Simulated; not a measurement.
C4H9NO, SMILES `CC(C)C(N)=O`, relaxed with RKS PBE0-D4/def2-TZVP from a PBE-D4/def2-SVP geometry. The force threshold is 0.005 eV/Å; the program also tests the step.

Charge 0, multiplicity 1.

Start:

```xyz
15

C     1.014   -0.679   -1.179
C     0.386   -0.087    0.086
C     0.616    1.432    0.179
C    -1.131   -0.345    0.078
N    -1.661   -0.754    1.273
O    -1.820   -0.159   -0.921
H     0.920   -1.783   -1.203
H     2.090   -0.421   -1.248
H     0.491   -0.278   -2.070
H     0.835   -0.571    0.983
H     1.699    1.670    0.169
H     0.178    1.855    1.106
H     0.139    1.938   -0.685
H    -2.669   -0.898    1.334
H    -1.086   -0.918    2.097
```

| step | energy (eV) | largest force (eV/Å) | largest move (Å) |
| --- | --- | --- | --- |
| 1 | -7826.7714 | 1.086 | 0.000 |
| 2 | -7826.8353 | 0.186 | 0.029 |
| 3 | -7826.8397 | 0.145 | 0.013 |
| 4 | -7826.8400 | 0.114 | 0.016 |
| 5 | -7826.8402 | 0.131 | 0.031 |
| 6 | -7826.8414 | 0.055 | 0.037 |
| 7 | -7826.8419 | 0.042 | 0.037 |
| 8 | -7826.8422 | 0.077 | 0.059 |
| 9 | -7826.8424 | 0.064 | 0.007 |
| 10 | -7826.8426 | 0.020 | 0.020 |
| 11 | -7826.8429 | 0.032 | 0.039 |
| 12 | -7826.8430 | 0.069 | 0.048 |
| 13 | -7826.8430 | 0.057 | 0.012 |
| 14 | -7826.8431 | 0.017 | 0.003 |
| 15 | -7826.8431 | 0.002 | 0.007 |
| 16 | -7826.8431 | 0.008 | 0.013 |
| 17 | -7826.8432 | 0.009 | 0.015 |
| 18 | -7826.8432 | 0.003 | 0.007 |

End:

```xyz
15

C     0.973   -0.701   -1.095
C     0.366   -0.014    0.122
C     0.637    1.486    0.106
C    -1.137   -0.246    0.126
N    -1.628   -0.903    1.206
O    -1.850    0.132   -0.779
H     0.811   -1.781   -1.070
H     2.049   -0.518   -1.139
H     0.515   -0.311   -2.006
H     0.802   -0.445    1.031
H     1.711    1.679    0.068
H     0.233    1.978    0.993
H     0.171    1.936   -0.773
H    -2.617   -1.077    1.254
H    -1.037   -1.213    1.955
```

Run time 27 s (2 threads of an AMD EPYC 7R13 on a shared host and a share of an NVIDIA H100 80 GB); peak host memory 0.9 GiB.
